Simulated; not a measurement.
**AlClH3N: molecular dynamics**

Aim: follow the molecule's vibrations and see whether its bonds hold. The start is relaxed first. Runs: 100 steps of 0.5 fs at constant energy, with velocities drawn for 500 K; 40 steps of 2 fs under a Langevin thermostat at 300 K; 100 steps of 0.5 fs under a Nosé-Hoover thermostat at 1000 K.

Program: an electronic-structure code. Level of theory: RKS B3LYP-D4/cc-pVDZ. These are calculated values, not measurements.

### Step 1. The structure to begin with

Bond lengths: Al1–Cl2 2.230 Å, Al1–H3 1.560 Å, Al1–N4 1.920 Å, N4–H5 1.060 Å, N4–H6 1.060 Å. Angles: Cl2–Al1–H3 120.0°, Cl2–Al1–N4 120.0°, H3–Al1–N4 120.0°, Al1–N4–H5 120.0°, Al1–N4–H6 120.0°, H5–N4–H6 120.0°.

Structure file:

```xyz
6

Al    0.0000    0.0000    0.0000
Cl    0.0000    0.0000    2.2300
H     1.3510    0.0000   -0.7800
N    -1.6627    0.0000   -0.9600
H    -2.3316   -0.8164   -0.8614
H    -1.9118    0.8164   -1.5886
```

### Step 2. Relaxing the start

input.yaml

```yaml
crystal:
  periodic: [false, false, false]
  atoms:
    - { symbol: Al, position_ang: [0.0, 0.0, 0.0] }
    - { symbol: Cl, position_ang: [0.0, 0.0, 2.23] }
    - { symbol: H, position_ang: [1.351, 0.0, -0.78] }
    - { symbol: "N", position_ang: [-1.6627, 0.0, -0.96] }
    - { symbol: H, position_ang: [-2.3316, -0.8164, -0.8614] }
    - { symbol: H, position_ang: [-1.9118, 0.8164, -1.5886] }
basis:
  gaussian: { orbitals: cc-pVDZ }
hamiltonian:
  xc: b3lyp
  dispersion: d4
relax:
  f_tol: 0.02
  max_steps: 40
```

Command:

```
$ dft run input.yaml --threads 1 --pin off --max-ram 2048MiB --backend cpu --events-out ev --progress --plain --runs-dir out
```

What it wrote, cut to the lines that bear on the results:

```text
Warning: RAYON_NUM_THREADS=1 ignored (pool sized by the plan → 1); use --threads N
[...]
Functional definition: B3LYP
[...]
719 factors; integrals over basis functions are off by at most 4.7e-4 eV
[...]
mean field -20661.56842950 eV, -759.2986348699 hartree, gradient 8.0e-5 eV, S^2 0.000000; 0 other end points of the search recorded, 0 dependent functions left out
[...]
reference -20661.56867824 eV, -759.2986440110 hartree; 20, 20 occupied and 45, 45 virtual orbitals, 719 factors
relax step   1: F+E_penalty+E_count = -20661.71865285 eV  Δ(F+E_penalty+E_count) = +0.000e0 eV  max|allowed force component| = 2.129e0 eV/Å  Δτ_max = 0.0000 Å  (24 SCF iters, accepted)
[...]
relax step   3: F+E_penalty+E_count = -20662.26043047 eV  Δ(F+E_penalty+E_count) = -1.621e-1 eV  max|allowed force component| = 1.025e0 eV/Å  Δτ_max = 0.1949 Å  (26 SCF iters, accepted)
[...]
relax step   5: F+E_penalty+E_count = -20662.41820113 eV  Δ(F+E_penalty+E_count) = -5.760e-2 eV  max|allowed force component| = 1.563e-1 eV/Å  Δτ_max = 0.2000 Å  (26 SCF iters, accepted)
[...]
relax step   7: F+E_penalty+E_count = -20662.41520408 eV  Δ(F+E_penalty+E_count) = +3.471e-3 eV  max|allowed force component| = 6.793e-1 eV/Å  Δτ_max = 0.0931 Å  (28 SCF iters, rejected (line search))
[...]
relax step   8: F+E_penalty+E_count = -20662.42358002 eV  Δ(F+E_penalty+E_count) = -4.905e-3 eV  max|allowed force component| = 4.043e-2 eV/Å  Δτ_max = 0.0466 Å  (27 SCF iters, accepted)
[...]
relax step   9: F+E_penalty+E_count = -20662.42377035 eV  Δ(F+E_penalty+E_count) = -1.903e-4 eV  max|allowed force component| = 1.451e-2 eV/Å  Δτ_max = 0.0113 Å  (22 SCF iters, accepted)
719 factors; integrals over basis functions are off by at most 4.2e-4 eV
mean field -20662.26452777 eV, -759.3242160095 hartree, gradient 2.2e-5 eV, S^2 0.000000; 1 other end points of the search recorded, 0 dependent functions left out
[...]
reference -20662.26476578 eV, -759.3242247563 hartree; 20, 20 occupied and 45, 45 virtual orbitals, 719 factors
Total energy: -20662.42400836 eV, -759.3300768133 hartree
Atom 0 at    -0.032015     0.040401    -0.032506 Å, force     0.014507     0.001637     0.001701 eV/Å
Atom 1 at    -0.077075    -0.392962     2.061829 Å, force     0.000151    -0.001501     0.005391 eV/Å
Atom 2 at     1.326431     0.374411    -0.749903 Å, force    -0.000811     0.000123     0.000665 eV/Å
Atom 3 at    -1.585604     0.000728    -0.891472 Å, force    -0.013061    -0.000459    -0.004357 eV/Å
Atom 4 at    -2.483393    -0.211249    -0.464547 Å, force     0.000093     0.000751    -0.000759 eV/Å
Atom 5 at    -1.703444     0.188671    -1.883401 Å, force    -0.000878    -0.000551    -0.002640 eV/Å
Dipole moment:    -0.255232     0.058870    -0.460081 e Å
```

Wall time 26 s (1 thread of Arm Neoverse V1, shared host); peak memory 0.13 GiB.

Step by step:

```csv
step,energy from step 1 (eV),largest force component (eV/Å)
1,0.0000,2.1289
2,-0.3796,1.2450
3,-0.5418,1.0251
4,-0.6419,0.3884
5,-0.6995,0.1563
6,-0.7000,0.1661
7x,-0.6966,0.6793
8,-0.7049,0.0404
9,-0.7051,0.0145
```

Step 1 is the start. 1 step was tried and not accepted (7; marked x where the table lists them).

After: Bond lengths: Al1–Cl2 2.139 Å, Al1–H3 1.572 Å, Al1–N4 1.776 Å, N4–H5 1.016 Å, N4–H6 1.016 Å. Angles: Cl2–Al1–H3 120.5°, Cl2–Al1–N4 116.8°, H3–Al1–N4 122.7°, Al1–N4–H5 125.0°, Al1–N4–H6 124.7°, H5–N4–H6 110.2°.

### Step 3. Run 1

100 steps of 0.5 fs at constant energy, with velocities drawn for 500 K, from the relaxed start.

input.yaml

```yaml
crystal:
  periodic: [false, false, false]
  atoms:
    - { symbol: Al, position_ang: [-0.032015, 0.040401, -0.032506] }
    - { symbol: Cl, position_ang: [-0.077075, -0.392962, 2.061829] }
    - { symbol: H, position_ang: [1.326431, 0.374411, -0.749903] }
    - { symbol: "N", position_ang: [-1.585604, 0.000728, -0.891472] }
    - { symbol: H, position_ang: [-2.483393, -0.211249, -0.464547] }
    - { symbol: H, position_ang: [-1.703444, 0.188671, -1.883401] }
basis:
  gaussian: { orbitals: cc-pVDZ }
hamiltonian:
  xc: b3lyp
  dispersion: d4
md:
  timestep: 0.5
  n_steps: 100
  ensemble: nve
  temperature: 500.0
  initial_velocities: maxwell_boltzmann
  seed: 253122
```

Command:

```
$ dft run input.yaml --threads 1 --pin off --max-ram 2048MiB --backend cpu --events-out ev --progress --plain --runs-dir out
```

What it wrote, cut to the lines that bear on the results:

```text
Warning: RAYON_NUM_THREADS=1 ignored (pool sized by the plan → 1); use --threads N
[...]
[... 1 set-up line as earlier in the session ...]
[...]
718 factors; integrals over basis functions are off by at most 3.8e-4 eV
[...]
mean field -20662.26452676 eV, -759.3242159726 hartree, gradient 8.7e-6 eV, S^2 0.000000; 0 other end points of the search recorded, 0 dependent functions left out
[...]
reference -20662.26476399 eV, -759.3242246906 hartree; 20, 20 occupied and 45, 45 virtual orbitals, 718 factors
md step     0: t =     0.00 fs  T =   500.0 K  F+E_penalty+E_count = -20662.42376935 eV  E_kin = 0.258520 eV  conserved = -20662.16524935 eV  (24 SCF iters)
[...]
md step    12: t =     6.00 fs  T =   274.2 K  F+E_penalty+E_count = -20662.30635532 eV  E_kin = 0.141749 eV  conserved = -20662.16460616 eV  (28 SCF iters, 3 dispersion substeps)
[...]
md step    24: t =    12.00 fs  T =   142.4 K  F+E_penalty+E_count = -20662.23807437 eV  E_kin = 0.073612 eV  conserved = -20662.16446190 eV  (22 SCF iters, 3 dispersion substeps)
[...]
md step    36: t =    18.00 fs  T =   164.7 K  F+E_penalty+E_count = -20662.25011067 eV  E_kin = 0.085142 eV  conserved = -20662.16496867 eV  (29 SCF iters, 3 dispersion substeps)
[...]
md step    48: t =    24.00 fs  T =   208.4 K  F+E_penalty+E_count = -20662.27256341 eV  E_kin = 0.107754 eV  conserved = -20662.16480907 eV  (28 SCF iters, 3 dispersion substeps)
md step    49: t =    24.50 fs  T =   228.8 K  F+E_penalty+E_count = -20662.28306537 eV  E_kin = 0.118284 eV  conserved = -20662.16478175 eV  (28 SCF iters, 3 dispersion substeps)
md step    50: t =    25.00 fs  T =   247.0 K  F+E_penalty+E_count = -20662.29244312 eV  E_kin = 0.127711 eV  conserved = -20662.16473261 eV  (29 SCF iters, 3 dispersion substeps)
```

### Step 4. The log goes on: dynamics from the start

The log, continued, cut to the lines that bear on the results:

```text
md step    51: t =    25.50 fs  T =   264.4 K  F+E_penalty+E_count = -20662.30144166 eV  E_kin = 0.136731 eV  conserved = -20662.16471100 eV  (29 SCF iters, 3 dispersion substeps)
[...]
md step    63: t =    31.50 fs  T =   295.8 K  F+E_penalty+E_count = -20662.31745564 eV  E_kin = 0.152929 eV  conserved = -20662.16452693 eV  (22 SCF iters, 3 dispersion substeps)
[...]
md step    75: t =    37.50 fs  T =   277.1 K  F+E_penalty+E_count = -20662.30800328 eV  E_kin = 0.143273 eV  conserved = -20662.16473044 eV  (28 SCF iters, 3 dispersion substeps)
[...]
md step    87: t =    43.50 fs  T =   302.8 K  F+E_penalty+E_count = -20662.32153344 eV  E_kin = 0.156548 eV  conserved = -20662.16498513 eV  (28 SCF iters, 3 dispersion substeps)
[...]
md step    99: t =    49.50 fs  T =   172.3 K  F+E_penalty+E_count = -20662.25356942 eV  E_kin = 0.089066 eV  conserved = -20662.16450300 eV  (22 SCF iters, 3 dispersion substeps)
[...]
md step   100: t =    50.00 fs  T =   198.0 K  F+E_penalty+E_count = -20662.26701443 eV  E_kin = 0.102360 eV  conserved = -20662.16465426 eV  (24 SCF iters, 3 dispersion substeps)
Total energy: -20662.26725334 eV, -759.3243161725 hartree
Atom 0 at    -0.051415     0.055326    -0.068714 Å, force    -0.605699    -0.514882     1.120835 eV/Å
Atom 1 at    -0.057010    -0.403157     2.113873 Å, force    -0.208123     0.260152    -1.009215 eV/Å
Atom 2 at     1.357985     0.199076    -0.611878 Å, force     0.679175     0.234114    -0.475715 eV/Å
Atom 3 at    -1.600487     0.017579    -0.960727 Å, force    -0.020228    -0.089003     0.230712 eV/Å
Atom 4 at    -2.430709    -0.252691    -0.411220 Å, force     0.205885     0.228674    -0.712374 eV/Å
Atom 5 at    -1.767264     0.130346    -1.973505 Å, force    -0.051010    -0.119055     0.845756 eV/Å
Dipole moment:    -0.287729     0.100006    -0.581914 e Å
```

Run time: 3.9 min. Hardware: 1 thread of Arm Neoverse V1, shared host; peak memory 0.12 GiB.

### Step 5. Frames and traces

The trajectory, every 4 steps (energies from step 0):

```
time (fs)  T (K)  potential energy change (meV/atom)  total energy change (meV/atom)
      0.0    500                                 0.0                            0.00
      2.0    405                                 8.3                            0.10
      4.0    313                                16.2                            0.11
      6.0    274                                19.6                            0.11
      8.0    290                                18.2                            0.09
     10.0    282                                18.8                            0.02
     12.0    142                                30.9                            0.13
     14.0     99                                34.7                            0.10
     16.0    126                                32.3                            0.09
     18.0    165                                28.9                            0.05
     20.0    123                                32.6                            0.10
     22.0    116                                33.2                            0.13
     24.0    208                                25.2                            0.07
     26.0    282                                18.9                            0.08
     28.0    313                                16.1                            0.04
     30.0    262                                20.6                            0.14
     32.0    324                                15.2                            0.09
     34.0    397                                 8.9                            0.03
     36.0    345                                13.4                            0.08
     38.0    252                                21.4                            0.10
     40.0    202                                25.8                            0.15
     42.0    276                                19.4                            0.06
     44.0    295                                17.7                            0.05
     46.0    222                                24.0                            0.08
     48.0    148                                30.5                            0.14
     50.0    198                                26.1                            0.10
```

time (fs), T (K) and a bar:
```
      0.0        500 ##############################
      2.0        405 #######################
      4.5        302 ###############
      6.5        269 #############
      8.5        301 ###############
     11.0        214 ########
     13.0        102 
     15.0        110 #
     17.5        159 ####
     19.5        140 ###
     21.5        104 
     24.0        208 ########
     26.0        282 ##############
     28.5        303 ###############
     30.5        262 ############
     32.5        353 ###################
     35.0        380 #####################
     37.0        301 ###############
     39.0        212 ########
     41.5        253 ###########
     43.5        303 ###############
     45.5        244 ###########
     48.0        148 ###
     50.0        198 #######
```

### Step 6. Snapshots as a file

Positions (Å) and forces (eV/Å):

```xyz
6
time_fs=6.0 T=274 dE=0.1174
Al   -0.040    0.021   -0.018    0.998    0.550   -0.625
Cl   -0.077   -0.385    2.046    0.093   -0.170    0.524
H     1.329    0.510   -0.832   -0.824   -0.383    0.547
N    -1.581    0.003   -0.871    0.848    0.173   -0.258
H    -2.499   -0.245   -0.564   -0.666   -0.132    0.092
H    -1.531    0.300   -1.838   -0.449   -0.038   -0.281
6
time_fs=12.5 T=117 dE=0.1987
Al   -0.039    0.007   -0.008   -0.802    0.022    0.233
Cl   -0.076   -0.379    2.035    0.143   -0.314    0.962
H     1.121    0.551   -0.773    1.152    0.323   -0.569
N    -1.571    0.008   -0.857   -1.096    0.097   -1.187
H    -2.550   -0.280   -0.696    0.848    0.181    0.101
H    -1.493    0.389   -1.816   -0.244   -0.310    0.461
6
time_fs=19.0 T=155 dE=0.1787
Al   -0.043   -0.004    0.000    0.499    0.856   -1.063
Cl   -0.073   -0.376    2.035    0.140   -0.377    1.106
H     1.194    0.644   -0.829   -0.312   -0.401    0.414
N    -1.573    0.016   -0.866   -0.774   -0.108   -0.559
H    -2.529   -0.324   -0.744    0.385    0.003    0.370
H    -1.535    0.428   -1.794    0.062    0.026   -0.268
6
time_fs=25.0 T=247 dE=0.1313
Al   -0.044   -0.004   -0.004    0.270    0.876   -1.109
Cl   -0.069   -0.378    2.045    0.078   -0.340    0.827
H     1.233    0.628   -0.790   -0.377   -0.391    0.380
N    -1.586    0.024   -0.892    1.058    0.142    0.098
H    -2.468   -0.383   -0.665   -0.777   -0.238    0.141
H    -1.571    0.443   -1.813   -0.251   -0.049   -0.337
6
time_fs=31.0 T=274 dE=0.1179
Al   -0.043    0.005   -0.021   -1.228    0.090    0.122
Cl   -0.065   -0.382    2.064   -0.041   -0.227    0.258
H     1.209    0.509   -0.658    1.131    0.329   -0.561
N    -1.591    0.031   -0.918   -0.251   -0.230   -0.090
H    -2.453   -0.430   -0.583    0.468    0.476   -0.408
H    -1.684    0.411   -1.875   -0.078   -0.438    0.679
6
time_fs=37.5 T=277 dE=0.1158
Al   -0.053    0.019   -0.040    0.956    0.445   -0.126
Cl   -0.060   -0.389    2.087   -0.152   -0.045   -0.386
H     1.433    0.437   -0.643   -0.934   -0.255    0.224
N    -1.590    0.034   -0.941   -0.473   -0.487    0.573
H    -2.433   -0.402   -0.550    0.251    0.175    0.117
H    -1.831    0.298   -1.885    0.351    0.167   -0.403
6
time_fs=44.0 T=295 dE=0.1062
Al   -0.053    0.039   -0.059    0.116   -0.131    0.636
Cl   -0.057   -0.397    2.105   -0.220    0.125   -0.818
H     1.401    0.302   -0.587   -0.055    0.088   -0.216
N    -1.597    0.027   -0.958    0.792   -0.009    0.541
H    -2.396   -0.336   -0.473   -0.748   -0.180    0.301
H    -1.833    0.206   -1.919    0.115    0.107   -0.443
6
time_fs=50.0 T=198 dE=0.1568
Al   -0.051    0.055   -0.069   -0.606   -0.515    1.121
Cl   -0.057   -0.403    2.114   -0.208    0.260   -1.009
H     1.358    0.199   -0.612    0.679    0.234   -0.476
N    -1.601    0.018   -0.961   -0.020   -0.089    0.231
H    -2.431   -0.253   -0.411    0.206    0.229   -0.712
H    -1.767    0.130   -1.974   -0.051   -0.119    0.846
```

On run 1: The temperature starts at 500 K and averages 271 K in the second half, where it ranges from 145 to 397 K; a mean near half the start is what vibrations about a minimum give, since they share energy equally between motion and strain. The total energy strays from its start by at most 0.15 meV/atom, 0.7 % of the mean kinetic energy, which is good for a step of 0.5 fs. The bonds all hold.

### Step 7. Run 2

40 steps of 2 fs under a Langevin thermostat at 300 K, from the relaxed start.

input.yaml: that of step 3 with these lines changed.

```diff
@@ -15,7 +15,8 @@
 md:
-  timestep: 0.5
-  n_steps: 100
-  ensemble: nve
-  temperature: 500.0
+  timestep: 2.0
+  n_steps: 40
+  ensemble: nvt_langevin
+  temperature: 300.0
   initial_velocities: maxwell_boltzmann
-  seed: 253122
+  seed: 843123
+  friction: 0.001
```

Command:

```
$ dft run input.yaml --threads 1 --pin off --max-ram 2048MiB --backend cpu --events-out ev --progress --plain --runs-dir out
```

What it wrote, cut to the lines that bear on the results:

```text
Warning: RAYON_NUM_THREADS=1 ignored (pool sized by the plan → 1); use --threads N
[...]
[... 1 set-up line as earlier in the session ...]
[...]
718 factors; integrals over basis functions are off by at most 3.8e-4 eV
[...]
mean field -20662.26452676 eV, -759.3242159726 hartree, gradient 8.7e-6 eV, S^2 0.000000; 0 other end points of the search recorded, 0 dependent functions left out
[...]
reference -20662.26476399 eV, -759.3242246906 hartree; 20, 20 occupied and 45, 45 virtual orbitals, 718 factors
md step     0: t =     0.00 fs  T =   250.0 K  F+E_penalty+E_count = -20662.42376935 eV  E_kin = 0.193890 eV  (24 SCF iters)
[...]
md step    10: t =    20.00 fs  T =   156.4 K  F+E_penalty+E_count = -20662.32226587 eV  E_kin = 0.121307 eV  (26 SCF iters, 5 dispersion substeps)
[...]
md step    20: t =    40.00 fs  T =   157.9 K  F+E_penalty+E_count = -20662.32007948 eV  E_kin = 0.122497 eV  (28 SCF iters, 5 dispersion substeps)
[...]
md step    39: t =    78.00 fs  T =   117.6 K  F+E_penalty+E_count = -20662.28303864 eV  E_kin = 0.091238 eV  (26 SCF iters, 5 dispersion substeps)
[...]
md step    40: t =    80.00 fs  T =    82.3 K  F+E_penalty+E_count = -20662.24626266 eV  E_kin = 0.063810 eV  (25 SCF iters, 5 dispersion substeps)
Total energy: -20662.24650191 eV, -759.3235535713 hartree
Atom 0 at    -0.060200     0.183212    -0.024158 Å, force    -0.451979    -0.565600     0.094046 eV/Å
Atom 1 at    -0.104349    -0.345989     2.045367 Å, force     0.030706     0.065962     0.191402 eV/Å
Atom 2 at     1.379152     0.503803    -0.609654 Å, force    -0.349033     0.164836    -0.157533 eV/Å
Atom 3 at    -1.667107    -0.040693    -0.814044 Å, force    -0.657110    -0.602832    -1.092599 eV/Å
Atom 4 at    -2.503665    -0.598676    -0.531891 Å, force     1.044521     0.644294     0.419489 eV/Å
Atom 5 at    -1.776898    -0.018228    -1.844613 Å, force     0.382894     0.293340     0.545196 eV/Å
Dipole moment:    -0.203912     0.028913    -0.555542 e Å
```

It took 98 s on 1 thread of Arm Neoverse V1, shared host; peak memory 0.12 GiB.

### Step 8. The trajectory

The trajectory, every 3 steps (energies from step 0):

| time (fs) | T (K) | potential energy change (meV/atom) |
| --- | --- | --- |
| 0.0 | 250 | 0.0 |
| 6.0 | 117 | 20.1 |
| 12.0 | 101 | 23.0 |
| 18.0 | 126 | 19.8 |
| 24.0 | 158 | 17.6 |
| 30.0 | 134 | 20.4 |
| 36.0 | 115 | 24.0 |
| 42.0 | 207 | 10.6 |
| 48.0 | 134 | 20.4 |
| 54.0 | 139 | 21.9 |
| 60.0 | 126 | 21.5 |
| 66.0 | 181 | 12.9 |
| 72.0 | 134 | 22.7 |
| 78.0 | 118 | 23.5 |
| 80.0 | 82 | 29.6 |

time (fs), T (K) and a bar:
```
      0.0        250 ##############################
      4.0        172 ################
      6.0        117 ######
     10.0        112 #####
     14.0         88 #
     18.0        126 ########
     20.0        156 #############
     24.0        158 ##############
     28.0        101 ###
     32.0        155 #############
     34.0        157 #############
     38.0        116 ######
     42.0        207 ######################
     46.0        165 ###############
     48.0        134 #########
     52.0        159 ##############
     56.0        148 ############
     60.0        126 ########
     62.0        150 ############
     66.0        181 ##################
     70.0        132 #########
     74.0        168 ###############
     76.0        154 #############
     80.0         82
```

(Continued in part 2 of 2.)
